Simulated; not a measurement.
Cubic perovskite BaSnO3, treated with LDA (plane waves, PAW).

Settings: plane-wave cutoff 520 eV, 6×6×6 k mesh, perturbation theory, scalar-relativistic PAW data made under PBE.

Computed at the level's own relaxed cell.

Harmonic phonon frequencies (cm⁻¹; i marks an imaginary mode; at Γ without the LO shift):

```
q point                                                  frequencies
-------  -----------------------------------------------------------
Γ              0 0 0 128 128 128 205 205 205 228 228 228 638 638 638
X          94 94 126 126 143 227 232 232 240 240 245 399 643 643 705
M          81 91 102 102 155 216 216 254 254 306 306 379 502 649 748
R        43i 43i 43i 114 114 114 274 274 274 323 323 323 499 499 768
```

Imaginary modes appear, so the structure is dynamically unstable at this level.

Note: the relaxation could not lower the start's symmetry, so the cell can be a saddle point above a distorted one; the run finds an imaginary mode (43i cm⁻¹), so the cell is a saddle point at this level.
